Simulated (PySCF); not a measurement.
# CH6BO− ([B(OMe)H3]-) at 3 levels

Aim: a comparison of 3 runs (SCS-MP2/def2-mTZVP, SCS-MP2/6-311++G(3df,3pd), RI-MP2/ANO-RCC-MB) of CH6BO− ([B(OMe)H3]-). Input form: a Python script.

The calculation is run with PySCF 2.14.0.

### 1 The structure to begin with

The species is CH6BO− (9 atoms), meant as a singlet with charge -1. As SMILES, `[H][B-]([H])([H])OC`. The coordinates come from a GFN2-xTB relaxation.

Bond lengths: B1–O2 1.521 Å, O2–C3 1.363 Å, C3–H4 1.111 Å, C3–H5 1.106 Å, C3–H6 1.111 Å, B1–H7 1.235 Å, B1–H8 1.212 Å, B1–H9 1.235 Å. Some angles: B1–O2–C3 113.1°, O2–B1–H7 110.1°, O2–B1–H8 106.6°, O2–B1–H9 110.1°, O2–C3–H4 112.8°, O2–C3–H5 109.6°, O2–C3–H6 112.7°, H7–B1–H8 110.7°, H7–B1–H9 108.7°, H8–B1–H9 110.7°.

### 2 A single-point energy at SCS-MP2/def2-mTZVP (density fitting with cc-pvtz-jkfit) (run 1)

Contents of run.py:

```python
from pyscf import gto, scf, mp

mol = gto.M(
    atom='''
B     -0.729718     1.160859    -1.842048
O     -0.671325     1.048930     1.028748
C      0.618602    -0.987873     1.935344
H     -0.200405    -2.814388     1.304383
H      0.586099    -0.966047     4.024191
H      2.628647    -1.010474     1.329725
H      1.444979     1.267817    -2.683468
H     -1.905732     3.045142    -2.399990
H     -1.771184    -0.743966    -2.696885
''',
    basis='def2-mtzvp',
    unit='bohr',
    max_memory=1860,
    verbose=4,
    charge=-1,
)

mf = scf.RHF(mol)
mf = mf.density_fit(auxbasis='cc-pvtz-jkfit')
mf.kernel()

pt = mp.MP2(mf).run()
e_tot = mf.e_tot + 1.2 * pt.e_corr_os + pt.e_corr_ss / 3
print('E(%s) = %.9f' % ('SCS-MP2', e_tot))
```

Started as:

```sh
$ OMP_NUM_THREADS=1 python run.py
```

What it wrote:

```text
PySCF version 2.14.0

[... 64 lines left out ...]
converged SCF energy = -140.945292669952
[... 1 line left out ...]
******** <class 'pyscf.mp.dfmp2.DFRMP2'> ********
nocc = 13, nmo = 80
E(DFRMP2) = -141.437882618325  E_corr = -0.492589948372534
E(SCS-DFRMP2) = -141.440273725409  E_corr = -0.494981055456979
E_corr(same-spin) = -0.110915633757764
E_corr(oppo-spin) = -0.38167431461477
E(SCS-MP2) = -141.440273725
```

It took 0.89 s on 1 thread of Arm Neoverse V2, shared host; peak memory 0.12 GiB.

### 3 The energy at SCS-MP2/6-311++G(3df,3pd) (sfX2C, density fitting with def2-universal-jkfit, Cartesian functions) (run 2)

Contents of job.py:

```python
# [B(OMe)H3]-
from pyscf import gto, scf, mp

mol = gto.M(
    atom='''
B       -0.386150       0.614300      -0.974770
O       -0.355250       0.555070       0.544390
C        0.327350      -0.522760       1.024140
H       -0.106050      -1.489310       0.690250
H        0.310150      -0.511210       2.129510
H        1.391020      -0.534720       0.703660
H        0.764650       0.670900      -1.420030
H       -1.008470       1.611420      -1.270020
H       -0.937270      -0.393690      -1.427130
''',
    basis='6-311++g(3df,3pd)',
    cart=True,
    verbose=4,
    max_memory=1860,
    charge=-1,
)

mf = scf.RHF(mol)
mf = mf.x2c()
mf = mf.density_fit(auxbasis='def2-universal-jkfit')
mf.kernel()

pt = mp.MP2(mf, frozen=3).run()
e_final = mf.e_tot + 1.2 * pt.e_corr_os + pt.e_corr_ss / 3
print('E(%s) = %.9f' % ('SCS-MP2', e_final))
mf.analyze()
```

Started as:

```sh
$ OMP_NUM_THREADS=1 python job.py
```

What it wrote:

```text
PySCF version 2.14.0

[... 121 lines left out ...]
MO #34  energy= 0.475889533294252  occ= 0
[... 42 lines left out ...]
MO #77  energy= 1.21942493730337   occ= 0
[... 42 lines left out ...]
MO #120 energy= 2.89521996189726   occ= 0
[... 42 lines left out ...]
MO #163 energy= 4.55683992958304   occ= 0
[... 42 lines left out ...]
MO #206 energy= 7.64624854423634   occ= 0
[... 42 lines left out ...]
MO #249 energy= 62.3087326776255   occ= 0
[... 261 lines left out ...]
Dipole moment(X, Y, Z, Debye):  1.85838, -2.94764,  2.98667
```

Wall time 4.5 s (1 thread of Arm Neoverse V2, shared host); peak memory 0.29 GiB.

### 4 The energy at RI-MP2/ANO-RCC-MB (density fitting with def2-universal-jkfit) (run 3)

Contents of job.py:

```python
from pyscf import gto, scf, mp

mol = gto.M(
    atom='''
B   -0.386150   0.614300  -0.974770
O   -0.355250   0.555070   0.544390
C    0.327350  -0.522760   1.024140
H   -0.106050  -1.489310   0.690250
H    0.310150  -0.511210   2.129510
H    1.391020  -0.534720   0.703660
H    0.764650   0.670900  -1.420030
H   -1.008470   1.611420  -1.270020
H   -0.937270  -0.393690  -1.427130
''',
    verbose=4,
    symmetry=True,
    basis='ano-rcc-mb',
    charge=-1,
    max_memory=1860,
)

mf = scf.RHF(mol)
mf = mf.density_fit(auxbasis='def2-universal-jkfit')
mf.diis = False
mf.diis_space = 4
mf.max_cycle = 73
mf.kernel()

pt = mp.MP2(mf, frozen=3).density_fit().run()
e_tot = pt.e_tot
print('E(%s) = %.9f' % ('RI-MP2', e_tot))
mf.analyze()
```

Started as:

```sh
$ OMP_NUM_THREADS=1 python job.py
```

What it wrote:

```text
PySCF version 2.14.0

[... 97 lines left out ...]
One-electron Energy =                 -345.571788884224304
[... 7 lines left out ...]
MO #3   energy= -7.38230165718419  occ= 2
[... 5 lines left out ...]
MO #9   energy= -0.349058082536665 occ= 2
[... 5 lines left out ...]
MO #15  energy= 0.732636899246711  occ= 0
[... 5 lines left out ...]
MO #21  energy= 0.948157894218628  occ= 0
[... 34 lines left out ...]
WARN: System has nonzero charge -1; the dipole moment is origin-dependent.
Location of origin: [0. 0. 0.]

Dipole moment(X, Y, Z, Debye):  2.07690, -3.28912,  2.85584
```

Wall time 0.84 s (1 thread of Arm Neoverse V2, shared host); peak memory 0.12 GiB.

### 5 The series

| run | level | Cartesian functions | frozen core orbitals | SCF iteration cap | energy (Eh) | HOMO energy (eV) | LUMO energy (eV) | HOMO–LUMO gap (eV) | wall time |
| --- | --- | --- | --- | --- | --- | --- | --- | --- | --- |
| 1 | SCS-MP2/def2-mTZVP (density fitting with cc-pvtz-jkfit) | no | 0 | 50 | -141.440274 | -4.52 | 8.30 | 12.82 | 0.89 s |
| 2 | SCS-MP2/6-311++G(3df,3pd) (sfX2C, density fitting with def2-universal-jkfit, Cartesian functions) | yes | 3 | 50 | -141.613548 | -4.58 | 4.12 | 8.71 | 4.5 s |
| 3 | RI-MP2/ANO-RCC-MB (density fitting with def2-universal-jkfit) | no | 3 | 73 | -140.873025 | -4.28 | 17.81 | 22.09 | 0.84 s |

### 6 Results

| quantity | value |
| --- | --- |
| run 3: total energy | -140.87303 Eh |
| run 3: HOMO energy (Hartree–Fock orbitals) | -4.28 eV |
| run 3: LUMO energy (Hartree–Fock orbitals) | 17.81 eV |
| run 3: HOMO–LUMO gap (to an unbound level, set by the basis) | 22.09 eV |
| run 3: correlation energy (3 core orbitals frozen) | -121.1 mEh |

What this shows: In run 3 the basis is minimal, so dipoles, gaps and forces are rough. In run 3 relativity is left out where basis or elements ask for it. All runs together took 6.2 s, the longest 4.5 s.
